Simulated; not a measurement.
Program: an electronic-structure code.

input.yaml

```yaml
crystal:
  periodic: [false, false, false]
  atoms:
    - { symbol: Al, position_ang: [0.0, 0.0, 0.0] }
    - { symbol: F, position_ang: [0.0, 0.0, 1.94] }
    - { symbol: F, position_ang: [1.4635, 0.0, -0.845] }
    - { symbol: H, position_ang: [-1.351, 0.0, -0.78] }
    - { symbol: H, position_ang: [0.0, 0.0, 3.16] }
magnetization:
  spin_polarized: true
  initial_magnetization: 1
basis:
  gaussian: { orbitals: "6-31G*" }
hamiltonian:
  xc: r2scan
  dispersion: d4
neb:
  order_check: false
  images: 5
  f_tol: 0.05
  max_iterations: 8
  final_atoms:
    - { symbol: Al, position: [0.0, 0.0, 0.0] }
    - { symbol: F, position: [0.0, 0.0, 1.94] }
    - { symbol: F, position: [1.4635, 0.0, -0.845] }
    - { symbol: H, position: [-1.351, 0.0, -0.78] }
    - { symbol: H, position: [0.0, 0.0, 3.16] }
  initial_path: idpp
```

Command:

```bash
$ dft run input.yaml --threads 1 --pin off --max-ram 2048MiB --backend cpu --events-out ev --progress --plain --runs-dir out
```

Task: What does the program answer?

Result: The input was rejected before any iteration.

```
Error: 5 input errors — fix all and re-run
  1. invalid value for `neb.final_atoms`: atom 0 takes position alone, and under basis.gaussian position_ang alone
  2. invalid value for `neb.final_atoms`: atom 1 takes position alone, and under basis.gaussian position_ang alone
  3. invalid value for `neb.final_atoms`: atom 2 takes position alone, and under basis.gaussian position_ang alone
  4. invalid value for `neb.final_atoms`: atom 3 takes position alone, and under basis.gaussian position_ang alone
  5. invalid value for `neb.final_atoms`: atom 4 takes position alone, and under basis.gaussian position_ang alone
```

Time and hardware: the r2SCAN-D4/6-31G* path search behind this (5 atoms in its input) lasted 0.03 s of wall time on one thread of Arm Neoverse V1. The host was shared, so the time is rough. The program was a development build.
